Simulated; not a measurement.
A nudged elastic band was laid between two geometries of BFH2 + H2 (6 atoms, charge 0, multiplicity 1).

Theory: RKS PBE0-D4/def2-SVPD.

- movable images: 7
- climbing image: yes
- spring: 5.0 eV/Å²
- optimiser: quadratic models (default)
- start path: through a guess of the saddle point
- force threshold: 0.03 eV/Å
- iteration limit: 60
- end points: relaxed

First end point:

```xyz
6
Properties=species:S:1:pos:R:3
B -0.009 0.423 0.038
F -0.021 0.929 1.262
H 1.063 0.253 -0.486
H -1.071 0.186 -0.480
H 0.075 -2.295 0.610
H 0.074 -2.021 1.320
```

Last end point:

```xyz
6
Properties=species:S:1:pos:R:3
B 0.015 -0.362 -0.296
F 0.013 -0.067 1.712
H 1.038 0.233 -0.513
H -1.046 0.168 -0.504
H 0.053 -1.568 -0.182
H 0.038 -0.930 2.047
```

What changes between the two ends?

Bonds broken: B1–F2, H5–H6. Bonds formed: B1–H5, F2–H6. BFH2 + H2 becomes BH3 + FH.

Give the energies along the band, and the barrier.

It converged. The highest image is number 5 of 0 to 8, 33.3 kcal/mol above the first end and 9.5 kcal/mol above the last; the last end lies 23.8 kcal/mol above the first. A vibrational analysis at the climbing image gives one clearly imaginary mode, 1112i cm⁻¹: a first-order saddle point. The orbitals stay closed-shell, which can raise the energy where a bond breaks towards radicals; this wasn't checked here.

| image | path coordinate (Å) | energy (kcal/mol) | B1–F2 (Å) | H5–H6 (Å) | B1–H5 (Å) |
| --- | --- | --- | --- | --- | --- |
| 0 | 0.00 | 0.0 | 1.32 | 0.76 | 2.78 |
| 1 | 0.39 | 0.2 | 1.33 | 0.76 | 2.42 |
| 2 | 0.77 | 1.4 | 1.33 | 0.76 | 2.07 |
| 3 | 1.16 | 5.4 | 1.36 | 0.77 | 1.74 |
| 4 | 1.55 | 18.6 | 1.45 | 0.83 | 1.47 |
| 5 | 1.94 | 33.3 | 1.65 | 1.08 | 1.31 |
| 6 | 2.29 | 27.7 | 1.87 | 1.44 | 1.24 |
| 7 | 2.64 | 24.6 | 1.98 | 1.86 | 1.22 |
| 8 | 2.99 | 23.8 | 2.03 | 2.32 | 1.21 |

What is the geometry of the highest image?


```xyz
6
Properties=species:S:1:pos:R:3:forces:R:3
B 0.013 -0.243 0.011 0.00 0.00 0.00
F 0.012 0.074 1.626 0.00 0.00 0.00
H 1.060 0.107 -0.457 0.00 0.00 0.00
H -1.055 0.053 -0.448 0.00 0.00 0.00
H 0.046 -1.520 0.294 0.00 0.00 0.00
H 0.037 -0.998 1.238 0.00 0.00 0.00
```

What are the harmonic wavenumbers there?

1112i, 702, 799, 915, 1075, 1099, 1163, 1468, 1991, 2289, 2622, 2738 cm⁻¹.

Run time: 110 s on 1 thread of Arm Neoverse V1 (shared host), peak memory 0.11 GiB.
